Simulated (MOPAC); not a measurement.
**A workflow on BH3F− (SMILES [BH3-]F)**

Aim: a geometry optimisation (singlet BH3F−, PM6-DH2), then a structure relaxation (singlet BH3F−, PM6-DH2), then a calculation of the kind “saddle” (singlet BH3F−, PM6-DH2) of BFH3. 

Program for the calculation: MOPAC 23.2.5.

5 further runs of the same task are left out: 5 set aside as unsound or not needed.

## 1. The molecule

BH3F− has 5 atoms, charge -1, and is taken as a singlet. SMILES: `[BH3-]F`. Geometry: relaxed at GFN2-xTB. The run starts from this shape.

Bond lengths: B1–F2 1.447 Å, B1–H3 1.227 Å, B1–H4 1.228 Å, B1–H5 1.228 Å. Angles: F2–B1–H3 108.4°, F2–B1–H4 108.4°, F2–B1–H5 108.4°, H3–B1–H4 110.7°, H3–B1–H5 110.5°, H4–B1–H5 110.5°.

## 2. A geometry optimisation at PM6-DH2 (run 1)

The input, run.mop:

```
PM6-DH2 CHARGE=-1 CYCLES=200 GNORM=0.2 THREADS=1 AUX(PRECISION=6)
optimise of BFH3

B     -0.035750 +1     0.029280 +1    -0.033890 +1
F      0.855550 +1    -0.717910 +1     0.826970 +1
H     -1.067340 +1     0.264210 +1     0.588100 +1
H     -0.274560 +1    -0.651290 +1    -1.027540 +1
H      0.522090 +1     1.075700 +1    -0.353640 +1
```

On the command line:

```sh
$ mopac run.mop
```

run.out:

```text
MOPAC v23.2.5
PM6-DH2 CALCULATION RESULTS
[...]
 *  GNORM      - EXIT WHEN GRADIENT NORM DROPS BELOW 0.200
[...]
           Empirical Formula: H3 B F  =     5 atoms
      MOLECULAR POINT GROUP   :   C3v
[...]
 CYCLE:     1 TIME:   0.004 TIME LEFT:  2.00D  GRAD.:    38.514 HEAT: -105.0542
[...]
 CYCLE:    10 TIME:   0.000 TIME LEFT:  2.00D  GRAD.:     0.185 HEAT: -106.1183
[...]
     SCF FIELD WAS ACHIEVED
[...]
          FINAL HEAT OF FORMATION =       -106.11830 KCAL/MOL =    -443.99896 KJ/MOL
          COSMO AREA              =         66.71 SQUARE ANGSTROMS
          COSMO VOLUME            =         48.18 CUBIC ANGSTROMS
          GRADIENT NORM           =          0.18488          =       0.08268 PER ATOM
          IONIZATION POTENTIAL    =          4.472781 EV
          HOMO LUMO ENERGIES (EV) =         -4.473  9.454
          NO. OF FILLED LEVELS    =          7
          MOLECULAR WEIGHT        =         32.8321         POINT GROUP:  C3v
[...]
                             CARTESIAN COORDINATES
   1    B       -0.036863535     0.030618355    -0.035322241
   2    F        0.848244748    -0.711514096     0.819819934
   3    H       -1.038129944     0.252177956     0.580016824
   4    H       -0.263709203    -0.641573894    -0.997994198
   5    H        0.517392397     1.045864442    -0.339369389
           Empirical Formula: H3 B F  =     5 atoms
      MOLECULAR POINT GROUP   :   C3v
[...]
              NET ATOMIC CHARGES AND DIPOLE CONTRIBUTIONS
  ATOM NO.   TYPE          CHARGE      No. of ELECS.   s-Pop       p-Pop
    1          B          -0.781184        3.7812     1.10516     2.67603
    2          F          -0.359004        7.3590     1.96105     5.39795
    3          H           0.046743        0.9533     0.95326
    4          H           0.046651        0.9533     0.95335
    5          H           0.046794        0.9532     0.95321
 DIPOLE           X         Y         Z       TOTAL
 POINT-CHG.     0.683    -0.572     0.660     1.109
 HYBRID         0.283    -0.238     0.273     0.460
 SUM            0.966    -0.811     0.934     1.569
[...]
 * JOB ENDED NORMALLY *
[...]
```

Wall time 0.04 s (1 thread of Arm Neoverse V2, shared host).

The path in brief:

```
step  energy from the first frame kept (eV)  largest force (eV/Å)
   0                                 0.0000                0.8779
   1                                -0.0390                0.6255
   2                                -0.0398                0.6245
   3                                -0.0455                0.1268
   4                                -0.0458                0.0734
   5                                -0.0461                0.0341
   6                                -0.0461                0.0304
   7                                -0.0461                0.0225
   8                                -0.0461                0.0065
   9                                -0.0461                0.0047
```

After the run. Bond lengths: B1–F2 1.437 Å, B1–H3 1.196 Å, B1–H4 1.196 Å, B1–H5 1.196 Å. Angles: F2–B1–H3 107.8°, F2–B1–H4 107.8°, F2–B1–H5 107.7°, H3–B1–H4 111.1°, H3–B1–H5 111.2°, H4–B1–H5 111.1°.

## 3. Base: a structure relaxation at PM6-DH2 (run 2)

The input, calc.mop:

```
gnorm=0.2 charge=-1 cycles=200 pm6-dh2 aux(precision=6) t=10m threads=1
BFH3 charge -1

B     -0.035750 +1     0.029280 +1    -0.033890 +1
F      0.855550 +1    -0.717910 +1     0.826970 +1
H     -1.067340 +1     0.264210 +1     0.588100 +1
H     -0.274560 +1    -0.651290 +1    -1.027540 +1
H      1.792090 +1    -0.275536 +1     1.035487 +1
```

On the command line:

```sh
$ mopac calc.mop
```

calc.out:

```text
MOPAC v23.2.5
PM6-DH2 CALCULATION RESULTS
[...]
 *  GNORM      - EXIT WHEN GRADIENT NORM DROPS BELOW 0.200
[...]
           Empirical Formula: H3 B F  =     5 atoms
      MOLECULAR POINT GROUP   :   Cs
[...]
 CYCLE:     1 TIME:   0.004 TIME LEFT: 10.00M  GRAD.:   153.955 HEAT:  29.41287
[...]
 CYCLE:    24 TIME:   0.000 TIME LEFT: 10.00M  GRAD.:     0.163 HEAT: -106.1184
[...]
     SCF FIELD WAS ACHIEVED
[...]
          FINAL HEAT OF FORMATION =       -106.11839 KCAL/MOL =    -443.99933 KJ/MOL
          COSMO AREA              =         66.81 SQUARE ANGSTROMS
          COSMO VOLUME            =         48.25 CUBIC ANGSTROMS
          GRADIENT NORM           =          0.16338          =       0.07306 PER ATOM
          IONIZATION POTENTIAL    =          4.474053 EV
          HOMO LUMO ENERGIES (EV) =         -4.474  9.453
          NO. OF FILLED LEVELS    =          7
          MOLECULAR WEIGHT        =         32.8321         POINT GROUP:  C3v
[...]
                             CARTESIAN COORDINATES
   1    B        0.167506098    -0.046313039     0.069539739
   2    F        0.801446266    -0.937802276     1.001726062
   3    H       -0.839765324     0.354489085     0.574683940
   4    H       -0.067044280    -0.666382715    -0.925921399
   5    H        0.926243651     0.851525006    -0.150163223
           Empirical Formula: H3 B F  =     5 atoms
      MOLECULAR POINT GROUP   :   C3v
[...]
              NET ATOMIC CHARGES AND DIPOLE CONTRIBUTIONS
  ATOM NO.   TYPE          CHARGE      No. of ELECS.   s-Pop       p-Pop
    1          B          -0.781166        3.7812     1.10515     2.67601
    2          F          -0.359000        7.3590     1.96106     5.39794
    3          H           0.046695        0.9533     0.95330
    4          H           0.046709        0.9533     0.95329
    5          H           0.046761        0.9532     0.95324
 DIPOLE           X         Y         Z       TOTAL
 POINT-CHG.     0.489    -0.688     0.719     1.109
 HYBRID         0.203    -0.285     0.298     0.460
 SUM            0.692    -0.973     1.018     1.569
[...]
 * JOB ENDED NORMALLY *
[...]
```

Wall time 0.08 s (1 thread of Arm Neoverse V2, shared host).

Steps, from the record of the run:

```
step  energy from the first frame kept (eV)  largest force (eV/Å)
   0                                 0.0000                5.0091
   1                                -0.6383                2.0832
   2                                -0.6872                3.2035
   3                                -0.9016                1.8686
   4                                -1.0146                1.7837
   5                                -1.2336                1.9711
   6                                -1.5997                2.3973
   7                                -1.9854                6.8205
   8                                -2.4302                4.2549
   9                                -3.5721                4.1225
  10                                -4.4017                7.8761
  11                                -5.2403                3.9447
  12                                -5.3705                2.8919
  13                                -5.7345                1.2715
  14                                -5.8097                1.1256
  15                                -5.8471                0.6288
  16                                -5.8623                0.5273
  17                                -5.8707                0.4205
  18                                -5.8758                0.1158
  19                                -5.8770                0.0300
  20                                -5.8771                0.0227
  21                                -5.8772                0.0148
  22                                -5.8772                0.0068
  23                                -5.8772                0.0045
```

After the run. Bond lengths: B1–F2 1.437 Å, B1–H3 1.196 Å, B1–H4 1.196 Å, B1–H5 1.196 Å. Angles: F2–B1–H3 107.8°, F2–B1–H4 107.7°, F2–B1–H5 107.8°, H3–B1–H4 111.1°, H3–B1–H5 111.1°, H4–B1–H5 111.1°.

## 4. A calculation of the kind “saddle” at PM6-DH2 (run 3)

The input, calc.mop:

```
PM6-DH2 XYZ SADDLE CHARGE=-1 AUX(PRECISION=6) T=10M THREADS=1
PM6-DH2 saddle

B     -0.036864     0.030618    -0.035322
F      0.848245    -0.711514     0.819820
H     -1.038130     0.252178     0.580017
H     -0.263709    -0.641574    -0.997994
H      0.517392     1.045864    -0.339369

B      0.167506    -0.046313     0.069540
F      0.801446    -0.937802     1.001726
H     -0.839765     0.354489     0.574684
H     -0.067044    -0.666383    -0.925921
H      0.926244     0.851525    -0.150163
```

On the command line:

```sh
$ mopac calc.mop
```

calc.out:

```text
MOPAC v23.2.5
PM6-DH2 CALCULATION RESULTS

 *  PM6-DH2    - CORRECT DISPERSION AND HYDROGEN BOND TERMS USING PM6-DH2
 *
 *
 *
 *                 CHARGE ON SYSTEM = -1
 *
 *
 *
 *  XYZ        - CARTESIAN COORDINATE SYSTEM TO BE USED
 *  SADDLE     - TRANSITION STATE TO BE OPTIMIZED
 *  THREADS=1  - MULTI-THREADING NOT USED
 *  AUX        - OUTPUT AUXILIARY INFORMATION
PM6-DH2 XYZ SADDLE CHARGE=-1 AUX(PRECISION=6) T=10M THREADS=1
 PM6-DH2 saddle

   ATOM   CHEMICAL          X               Y               Z
  NUMBER   SYMBOL      (ANGSTROMS)     (ANGSTROMS)     (ANGSTROMS)

     1       B         -0.03686400  *   0.03061800  *  -0.03532200  *
     2       F          0.84824500  *  -0.71151400  *   0.81982000  *
     3       H         -1.03813000  *   0.25217800  *   0.58001700  *
     4       H         -0.26370900  *  -0.64157400  *  -0.99799400  *
     5       H          0.51739200  *   1.04586400  *  -0.33936900  *

          CARTESIAN COORDINATES

    NO.       ATOM           X           Y           Z

     1         B         -0.0369      0.0306     -0.0353
     2         F          0.8482     -0.7115      0.8198
     3         H         -1.0381      0.2522      0.5800
     4         H         -0.2637     -0.6416     -0.9980
     5         H          0.5174      1.0459     -0.3394

           Empirical Formula: H3 B F  =     5 atoms

      MOLECULAR POINT GROUP   :   C3v

      RHF CALCULATION, NO. OF DOUBLY OCCUPIED LEVELS = 7

  CARTESIAN GEOMETRY OF FIRST SYSTEM

   1    B          0.16751      -0.04631       0.06954
   2    F          0.80145      -0.93780       1.00173
   3    H         -0.83977       0.35449       0.57468
   4    H         -0.06704      -0.66638      -0.92592
   5    H          0.92624       0.85153      -0.15016

  CARTESIAN GEOMETRY OF SECOND SYSTEM

   1    B          0.16741      -0.04629       0.06953
   2    F          0.80156      -0.93724       1.00201
   3    H         -0.84010       0.35384       0.57459
   4    H         -0.06736      -0.66587      -0.92598
   5    H          0.92687       0.85108      -0.15028

   "DISTANCE":     0.001386

  REACTION COORDINATE VECTOR

   1    B          0.00009      -0.00002       0.00001
   2    F         -0.00011      -0.00056      -0.00028
   3    H          0.00033       0.00065       0.00010
   4    H          0.00031      -0.00051       0.00006
   5    H         -0.00063       0.00045       0.00011

      THE TWO GEOMETRIES ARE IDENTICAL OR ALMOST IDENTICAL
      A SADDLE CALCULATION INVOLVES A REACTANT AND A PRODUCT
      THESE MUST BE DIFFERENT GEOMETRIES

          THE TWO GEOMETRIES IN SADDLE ARE IDENTICAL.

 *                                                                            *
 *     Error and normal termination messages reported in this calculation     *
 *                                                                            *
 * THE TWO GEOMETRIES IN SADDLE ARE IDENTICAL.                                *
 * JOB ENDED NORMALLY                                                         *
 *                                                                            *

 TOTAL JOB TIME:             0.00 SECONDS

 == MOPAC DONE ==
```

It took 0.02 s on 1 thread of Arm Neoverse V2, shared host.

The input was rejected.

## 5. Outcome

| quantity | value |
| --- | --- |
| run 1, PM6-DH2: HOMO energy | -4.47 eV |
| run 1, PM6-DH2: LUMO energy | 9.45 eV |
| run 1, PM6-DH2: HOMO–LUMO gap | 13.93 eV |
| run 1, PM6-DH2: heat of formation | -106.1 kcal/mol |
| base: HOMO energy | -4.47 eV |
| base: LUMO energy | 9.45 eV |
| base: HOMO–LUMO gap | 13.93 eV |
| base: heat of formation | -106.1 kcal/mol |
| run 3, PM6-DH2 | no result (refused) |

In words: The optimisation (run 1, PM6-DH2) took 9 steps and changed the energy by -0.046 eV. The optimisation (base) took 23 steps and changed the energy by -5.877 eV. Bonds broke or formed on the way. 
